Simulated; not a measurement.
**A basis-limit estimate, worked out**

An elementary step of C₂H₄ClF, singlet (C₂H₄ClF (FCCCl) → C₂H₃F (C=CF) + HCl; bonds formed: Cl1–H8; bonds broken: Cl1–C2, C5–H8). “Start” is the structure reached by relaxing down from the saddle towards the reactants; PBE0-D4/def2-TZVP structures. The saddle:

Cl1  (-1.476, -1.583, 0.628)
C2  (-0.218, 0.089, -0.717)
H3  (0.027, -0.711, -1.399)
H4  (-1.128, 0.650, -0.884)
C5  (0.666, 0.425, 0.296)
F6  (0.446, 1.555, 0.996)
H7  (1.707, 0.115, 0.282)
H8  (-0.025, -0.540, 0.797)
(Å)

Program: an electronic-structure code. Basis: def2-TZVPP and def2-QZVPP. Cores are frozen in the correlated methods.

Energies in eV:

| quantity | saddle | start |
| --- | --- | --- |
| Hartree–Fock, triple zeta (X = 3) | -17332.69317 | -17335.95910 |
| Hartree–Fock, quadruple zeta (X = 4) | -17333.28058 | -17336.52722 |
| MP2 correlation, X = 3 | -21.44185 | -21.29285 |
| MP2 correlation, X = 4 | -23.27425 | -23.09892 |
| CCSD(T) correlation, X = 3 | -23.36613 | -23.12391 |

Work out the barrier at the basis limit: extrapolate Hartree–Fock as E(X) = E∞ + A exp(−7.88 √X) and the MP2 correlation as E(X) = E∞ + B X^−2.97 (the exponents that Neese and Valeev fitted for def2-TZVPP and QZVPP), then add CCSD(T) − MP2 in triple zeta.

Each step is linear, so take the differences first (saddle − start): Hartree–Fock 3.26593 (X = 3) and 3.24664 (X = 4); MP2 correlation -0.14900 and -0.17533; CCSD(T) correlation -0.24222.
Two points give E∞ = E(4) + w [E(4) − E(3)], with w = 1/(exp(7.88 (2 − √3)) − 1) = 0.1377 for Hartree–Fock and w = 1/((4/3)^2.97 − 1) = 0.7407 for the correlation.
Hartree–Fock: 3.24664 + 0.1377 × (-0.01929) = 3.2440 eV.
MP2 correlation: -0.17533 + 0.7407 × (-0.02633) = -0.1948 eV.
CCSD(T) − MP2: -0.24222 − (-0.14900) = -0.0932 eV.
Sum: 3.2440 + (-0.1948) + (-0.0932) = 2.9560 eV, or 68.17 kcal/mol. Plain CCSD(T) in triple zeta gives 3.0237 eV, so the larger basis shifts the result by -0.0677 eV.

No T1 diagnostic of these runs exceeds 0.024.

For scale, one of the runs: CCSD(T)/def2-TZVPP, 191 basis functions, launched by `dft run in.yaml --threads 2 --pin off --events-out ev --progress --plain --max-ram 4352MiB`. Time: 65 s of wall clock on 2 CPU threads of an Arm Neoverse V2; the host was shared. Peak host memory: 2.2 GiB.
